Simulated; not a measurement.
**One shape, several levels: quartet SiH3O**

Wanted: a comparison of 6 runs (U-r2SCAN/STO-3G, U-r2SCAN0/STO-3G, UBHLYP/STO-3G, UCCSDT(Q)/STO-3G, UCCSD/STO-3G, FCI/STO-3G) of quartet SiH3O. 

The results are computed with an electronic-structure code.

49 further runs of the same task are left out: 49 set aside as unsound or not needed.

## 1. The molecule

SiH3O has 5 atoms, charge 0, and is taken as a quartet. As SMILES of the parent species, `O[SiH2]`. Geometry: relaxed at GFN2-xTB. This is one conformer, not always the lowest. That shape belongs to the parent species and isn't relaxed for this state.

Bond lengths: O1–Si2 1.639 Å, O1–H3 0.952 Å, Si2–H4 1.458 Å, Si2–H5 1.448 Å. Angles: O1–Si2–H4 110.9°, O1–Si2–H5 101.7°, Si2–O1–H3 122.7°, H4–Si2–H5 117.6°.

## 2. A single-point energy at U-r2SCAN/STO-3G (run 1)

Contents of molecule.yaml:

```yaml
crystal:
  periodic: [false, false, false]
  atoms:
    - {symbol: O, position_ang: [0.557310, -0.433760, 0.798460]}
    - {symbol: Si, position_ang: [0.001930, 0.341950, -0.533940]}
    - {symbol: H, position_ang: [0.725690, -1.370660, 0.814800]}
    - {symbol: H, position_ang: [-1.244820, -0.253580, -1.000760]}
    - {symbol: H, position_ang: [-0.040110, 1.716040, -0.078560]}
basis:
  gaussian:
    orbitals: STO-3G
magnetization:
  spin_polarized: true
  initial_magnetization: 3
hamiltonian:
  xc: r2scan
accuracy: high
```

On the command line:

```sh
$ dft run molecule.yaml --threads 1 --pin off --max-ram 2610MiB --events-out events.jsonl --progress --plain --runs-dir runs
```

The program printed:

```text
Warning: RAYON_NUM_THREADS=1 ignored (pool sized by the plan → 1); use --threads N
Functional definition: r2SCAN
  name "r2SCAN"
  parameter k0 = 0.174
  parameter k1 = 0.065
  parameter a1 = 4.9479
  exchange = r2scan_x(k0 = k0, k1 = k1, a1 = a1)
  correlation = r2scan_c
290 factors; integrals over basis functions are off by at most 3.1e-8 eV
mean field evaluation 1: about -9839.9630 eV, gradient 5.5e0 eV
mean field evaluation 2: about -9840.1491 eV, gradient 3.7e0 eV
mean field evaluation 4: about -9840.2918 eV, gradient 3.6e-1 eV
mean field evaluation 8: about -9840.2650 eV, gradient 2.3e-2 eV
mean field evaluation 16: about -9840.2650 eV, gradient 3.8e-5 eV
mean field -9840.26502971 eV, -361.6230698706 hartree, gradient 2.2e-8 eV, S^2 3.751480; 2 other end points of the search recorded, 0 dependent functions left out
reference -9840.26503057 eV, -361.6230699023 hartree; 14, 11 occupied and 3, 6 virtual orbitals, 290 factors
Total energy: -9840.26503057 eV, -361.6230699023 hartree
```

Run time: 5.1 s. Hardware: 1 thread of Arm Neoverse V1, shared host; peak memory 0.21 GiB.

## 3. The energy at U-r2SCAN0/STO-3G (run 2)

Contents of run.yaml:

```yaml
crystal:
  periodic: [false, false, false]
  atoms:
    - {symbol: O, position_ang: [0.557310, -0.433760, 0.798460]}
    - {symbol: Si, position_ang: [0.001930, 0.341950, -0.533940]}
    - {symbol: H, position_ang: [0.725690, -1.370660, 0.814800]}
    - {symbol: H, position_ang: [-1.244820, -0.253580, -1.000760]}
    - {symbol: H, position_ang: [-0.040110, 1.716040, -0.078560]}
basis:
  gaussian:
    orbitals: STO-3G
hamiltonian:
  xc: {name: r2SCAN0}
accuracy: high
magnetization:
  spin_polarized: true
  initial_magnetization: 3
```

On the command line:

```sh
$ dft run run.yaml --threads 1 --pin off --max-ram 2610MiB --events-out events.jsonl --progress --plain --runs-dir runs
```

The program printed:

```text
Warning: RAYON_NUM_THREADS=1 ignored (pool sized by the plan → 1); use --threads N
Functional definition: r2SCAN0
  name "r2SCAN0"
  parameter a = 0.25
[... 3 set-up lines as earlier in the session ...]
  exchange = (1 - a)*r2scan_x(k0 = k0, k1 = k1, a1 = a1) + a*exact_x
[... 1 set-up line as earlier in the session ...]
290 factors; integrals over basis functions are off by at most 3.1e-8 eV
mean field evaluation 1: about -9839.8972 eV, gradient 4.7e0 eV
mean field evaluation 2: about -9840.2586 eV, gradient 1.9e0 eV
mean field evaluation 4: about -9840.3384 eV, gradient 3.7e-1 eV
mean field evaluation 8: about -9840.3591 eV, gradient 9.6e-2 eV
mean field evaluation 16: about -9840.3609 eV, gradient 1.2e-4 eV
mean field -9840.36091554 eV, -361.6265936099 hartree, gradient 1.9e-8 eV, S^2 3.751974; 2 other end points of the search recorded, 0 dependent functions left out
reference -9840.36091620 eV, -361.6265936342 hartree; 14, 11 occupied and 3, 6 virtual orbitals, 290 factors
Total energy: -9840.36091620 eV, -361.6265936342 hartree
```

Wall time 5.4 s (1 thread of Arm Neoverse V1, shared host); peak memory 0.21 GiB.

Runs 3 to 4 aren't shown in full; the table further down has their settings and results.

## 4. A single-point energy at UCCSD/STO-3G (run 5)

Contents of input.yaml:

```yaml
crystal:
  periodic: [false, false, false]
  atoms:
    - {symbol: O, position_ang: [0.557310, -0.433760, 0.798460]}
    - {symbol: Si, position_ang: [0.001930, 0.341950, -0.533940]}
    - {symbol: H, position_ang: [0.725690, -1.370660, 0.814800]}
    - {symbol: H, position_ang: [-1.244820, -0.253580, -1.000760]}
    - {symbol: H, position_ang: [-0.040110, 1.716040, -0.078560]}
basis:
  gaussian:
    orbitals: STO-3G
magnetization:
  spin_polarized: true
  initial_magnetization: 3
scf:
  omitted_lower_state_checks: [cluster_reference, increment]
correlation:
  method: ccsd
  frozen_orbitals: {H: 0, O: 1, Si: 5}
accuracy: high
```

On the command line:

```sh
$ dft run input.yaml --threads 1 --pin off --max-ram 2610MiB --events-out events.jsonl --progress --plain --runs-dir runs
```

The program printed:

```text
Warning: RAYON_NUM_THREADS=1 ignored (pool sized by the plan → 1); use --threads N
[... 12 lines left out ...]
6 core orbitals not correlated: weight in the atoms' cores, before any rotation towards them, 1.000 or more for the frozen orbitals, at most 0.000 for the correlated occupied ones
[... 38 lines left out ...]
Total energy: -9819.42655367 eV, -360.8572700010 hartree
Checks for a lower state left out: cluster_reference, increment
```

It took 0.24 s on 1 thread of Arm Neoverse V1, shared host.

## 5. The energy at FCI/STO-3G (run 6)

Contents of in.yaml:

```yaml
crystal:
  periodic: [false, false, false]
  atoms:
    - {symbol: O, position_ang: [0.557310, -0.433760, 0.798460]}
    - {symbol: Si, position_ang: [0.001930, 0.341950, -0.533940]}
    - {symbol: H, position_ang: [0.725690, -1.370660, 0.814800]}
    - {symbol: H, position_ang: [-1.244820, -0.253580, -1.000760]}
    - {symbol: H, position_ang: [-0.040110, 1.716040, -0.078560]}
basis:
  gaussian:
    orbitals: STO-3G
magnetization:
  spin_polarized: true
  initial_magnetization: 3
correlation:
  method: fci
  frozen_orbitals: {H: 0, O: 1, Si: 5}
accuracy: high
```

On the command line:

```sh
$ dft run in.yaml --threads 1 --pin off --max-ram 2610MiB --events-out events.jsonl --progress --plain --runs-dir runs
```

The program printed:

```text
Warning: RAYON_NUM_THREADS=1 ignored (pool sized by the plan → 1); use --threads N
Functional definition: HF
  name "HF"
  exchange = exact_x
  correlation = 0
290 factors; integrals over basis functions are off by at most 3.1e-8 eV
mean field evaluation 1: about -9815.8655 eV, gradient 8.0e0 eV
mean field evaluation 2: about -9816.0054 eV, gradient 8.0e0 eV
mean field evaluation 4: about -9817.4381 eV, gradient 1.7e0 eV
mean field evaluation 8: about -9817.5783 eV, gradient 3.2e-1 eV
mean field evaluation 16: about -9817.5981 eV, gradient 3.4e-7 eV
mean field -9817.59808300 eV, -360.7900749433 hartree, gradient 2.8e-8 eV, S^2 3.756930; 4 other end points of the search recorded, 0 dependent functions left out
mean field evaluation 32: about -9817.5449 eV, gradient 3.8e-1 eV
6 core orbitals not correlated: weight in the atoms' cores, before any rotation towards them, 1.000 or more for the frozen orbitals, at most 0.000 for the correlated occupied ones
reference -9817.54486208 eV, -360.7881191104 hartree; 8, 5 occupied and 3, 6 virtual orbitals, 290 factors
state -9819.45505026 eV, -360.8583172314 hartree
Total energy: -9819.45505026 eV, -360.8583172314 hartree
```

Wall time 0.95 s (1 thread of Arm Neoverse V1, shared host).

## 6. The series

| run | level | frozen core orbitals | energy (Eh) | ⟨S²⟩ | wall time |
| --- | --- | --- | --- | --- | --- |
| 1 | U-r2SCAN/STO-3G | – | -361.623070 | 3.751 | 5.1 s |
| 2 | U-r2SCAN0/STO-3G | – | -361.626594 | 3.752 | 5.4 s |
| 3 | UBHLYP/STO-3G | – | -361.645850 | 3.751 | 1.8 s |
| 4 | UCCSDT(Q)/STO-3G | 6 | -360.858320 | 3.757 | 0.92 s |
| 5 | UCCSD/STO-3G | 6 | -360.857270 | 3.757 | 0.24 s |
| 6 | FCI/STO-3G | 6 | -360.858317 | – | 0.95 s |

## 7. Results

| quantity | value |
| --- | --- |
| run 6: total energy | -360.85832 Eh |
| run 6: correlation energy (6 core orbitals frozen) | -70.2 mEh |

**Reading.** Against full CI in this basis: UCCSDT(Q) -0.0 mEh; UCCSD +1.0 mEh. Totals of different functionals can't be ranked against each other. In runs 1, 2, 3, 4, 5, 6 the basis is minimal, so the values are rough. All runs together took 14 s, the longest 5.4 s.
